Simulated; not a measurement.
## CH6BSi−: structure from calculated spectroscopic constants

These gas-phase data were calculated for one isomer of CH6BSi− at PBE0-D3(BJ)/def2-SVPD (harmonic, unscaled wavenumbers; equilibrium rotational constants with average atomic masses):

```
rotational constants            : 30.57, 4.662, 4.232 GHz
all wavenumbers above 1500 cm⁻¹ : 3125, 3060, 2426, 2098, 2069, 2049
```

Candidates:

(1) `C=[BH-][SiH3]`, a singlet
(2) `[BH2-]1C[SiH2]1`, a singlet
(3) `[BH2-]=C[SiH3]`, a singlet

**Question.** Assign the data to one candidate and say why.

**Answer.** Candidate (1). 1 mode lies between 2350 and 2900 cm⁻¹, one for each B–H bond, while (2) has 2, (3) has 2.

The same quantities for all candidates:

```tsv
	rotational constants (GHz)	wavenumbers above 1500 cm⁻¹	E above the lowest, PBE0-D3(BJ)/def2-SVPD (kcal/mol)
(1)	30.57, 4.662, 4.232	3125, 3060, 2426, 2098, 2069, 2049	3.3
(2)	17.37, 8.391, 6.669	3148, 3072, 2481, 2423, 2100, 2097	3.1
(3)	32.28, 5.244, 4.745	3088, 2426, 2394, 2146, 2058, 2016	0.0
```

Harmonic stretches to hydrogen usually lie a few per cent above observed fundamentals. Each candidate is one conformer. Programs: an electronic-structure code.

Cost: 6 timed runs behind this (inputs of 9 atoms) took 9.3 to 52 s of wall time each (median 36 s), on 2 threads of Arm Neoverse V2. Launch command: `dft run input.yaml --threads 2 --pin off --max-ram 4350MiB --events-out events.jsonl --progress --plain --runs-dir runs`. The hosts were shared, and the program was a development build.
